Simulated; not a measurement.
**CH2Al (quartet): inputs that go wrong at distance Al1–C2 = 5.120 Å**

2 inputs are run for CH2Al (quartet) as typed; the log has to tell whether the result can be used and what must change.

The runs use an electronic-structure code, Gaussian basis; the settings change from run to run.

18 further runs of the same task are left out: 15 that didn't finish, 3 set aside as unsound or not needed.

## 1. The geometry

The geometry derives from a PBE0/def2-TZVP stationary point (not a proven minimum). One bond is set to the value named and the two fragments are kept rigid.

4 atoms, charge 0, spin multiplicity 4.

Atoms are counted from 1 here; the program's logs count them from 0.

Bond lengths: Al1–H3 1.580 Å, Al1–H4 1.580 Å. Angles: H3–Al1–H4 124.6°.

Geometry (Å):

```
Al    0.00000    0.00000    1.46345
C     0.00000    0.00000   -3.65655
H     0.00000    1.39900    2.19842
H     0.00000   -1.39900    2.19842
```

## 2. Try 1

in.yaml reads:

```yaml
crystal:
  periodic: [false, false, false]
  atoms:
    - {symbol: Al, position_ang: [0.000000, 0.000000, 1.463446]}
    - {symbol: C, position_ang: [0.000000, 0.000000, -3.656554]}
    - {symbol: H, position_ang: [0.000000, 1.398998, 2.198420]}
    - {symbol: H, position_ang: [0.000000, -1.398998, 2.198420]}
basis:
  gaussian: {orbitals: cc-pVDZ}
magnetization: {spin_polarized: false, initial_magnetization: 3}
hamiltonian: {xc: pbe}
correlation: {active_space: {window: {electrons: 5, orbitals: 5}}}
```

Launch:

```bash
> dft run in.yaml --threads 1 --pin off --events-out ev --progress --plain --max-ram 2393MiB
```

The log of the run:

```text
Error: invalid value for `correlation.active_space`: it starts from restricted Hartree–Fock orbitals; set hamiltonian.xc: hf without magnetization.spin_polarized
```

It took 0.03 s on 1 thread of Arm Neoverse N1, shared host.

Diagnosis: The run was refused. An active space is asked on a functional's orbitals. Fix: start from Hartree-Fock.

## 3. Try 2

in.yaml reads:

```yaml
crystal:
  periodic: [false, false, false]
  atoms:
    - {symbol: Al, position_ang: [0.000000, 0.000000, 1.463446]}
    - {symbol: C, position_ang: [0.000000, 0.000000, -3.656554]}
    - {symbol: H, position_ang: [0.000000, 1.398998, 2.198420]}
    - {symbol: H, position_ang: [0.000000, -1.398998, 2.198420]}
basis:
  gaussian: {orbitals: 6-31G}
magnetization: {spin_polarized: false, initial_magnetization: 3}
correlation: {method: sc_nevpt2, electrons: all, active_space: {window: {electrons: 5, orbitals: 5}, states: [{multiplicity: 4, weights: []}]}}
accuracy: high
```

The command is unchanged.

The log of the run:

```text
Error: set 0 has no weights, but each of its states needs one positive weight
```

It took 0.03 s on 1 thread of Arm Neoverse N1, shared host.

What is wrong: The run was refused. The list of states asked for (weights, spin or count) can't be met. Cure: mend what the message names.

## 4. How the runs ended

| try | level | ended | cause | time |
| --- | --- | --- | --- | --- |
| 1 | CASSCF(5,5)/cc-pVDZ | refused | an active space is asked on a functional's orbitals | 0.03 s |
| 2 | NEVPT2(5,5)/6-31G | refused | the list of states asked for (weights, spin or count) can't be met | 0.03 s |

2 refused.
